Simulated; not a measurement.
Pulling on the O1–O2 bond in H2O2 (SMILES OO) (multiplicity 1 held, fragments rigid). Energies count from the point at 1.450 Å.
Geometry at that point (charge 0, multiplicity 1):
```xyz
4

O     -0.616    -0.058     0.383
O      0.616    -0.054    -0.384
H     -1.193     0.449    -0.206
H      1.192     0.448     0.210
```

Signs of static correlation in cc-pVTZ, with CASSCF(6,4), from runs.

| R (Å) | T1 of restricted CCSD | ⟨S²⟩ of UHF | largest double amplitude of restricted CCSD | weight of the CASSCF reference in MRCISD | CASSCF natural occupations |
|---|---|---|---|---|---|
| 1.160 | 0.008 | 0.000 | 0.022 | 0.920 | 2.00 2.00 1.98 0.02 |
| 1.305 | 0.008 | 0.000 | 0.036 | 0.918 | 2.00 2.00 1.97 0.04 |
| 1.450 | 0.010 | 0.000 | 0.058 | 0.917 | 2.00 2.00 1.93 0.07 |
| 1.595 | 0.012 | 0.367 | 0.057 | 0.916 | 2.00 2.00 1.88 0.13 |
| 1.741 | 0.015 | 0.693 | 0.162 | 0.916 | 2.00 2.00 1.79 0.21 |
| 1.958 | 0.020 | 0.889 | … | 0.917 | 2.00 2.00 1.63 0.37 |
| 2.176 | … | 0.961 | 0.390 | 0.918 | 2.00 2.00 1.46 0.54 |
| 2.538 | 0.033 | 1.000 | 0.535 | 0.919 | 2.00 2.00 1.25 0.75 |
| 2.901 | 0.037 | 1.009 | 0.641 | 0.919 | 2.00 2.00 1.13 0.87 |
| 3.336 | 0.037 | 1.012 | 0.720 | 0.919 | 2.00 2.00 1.05 0.95 |
| 3.916 | 0.034 | 1.012 | 0.771 | 0.919 | 2.00 2.00 1.02 0.98 |
| 4.641 | 0.031 | 1.012 | 0.796 | 0.919 | 2.00 2.00 1.00 1.00 |

**Question.** Fill in the missing entries.

**Answer.** 
- 1.958, largest double amplitude of restricted CCSD: 0.288
- 2.176, T1 of restricted CCSD: 0.025

Doubts at one or more of the structures used: active orbitals that take no part (SC-NEVPT2 on CASSCF(6,4)/cc-pVTZ); a restricted determinant that unrestricted orbitals would lower (R-CCSD(T)/cc-pVTZ); other coupled-cluster roots lie near (R-CCSD(T)/cc-pVTZ); a spin-contaminated determinant (U-CCSD(T)/cc-pVTZ); T1 above 0.05 (U-CCSD(T)/cc-pVTZ); the program's own flag: other amplitudes (U-CCSD(T)/cc-pVTZ).
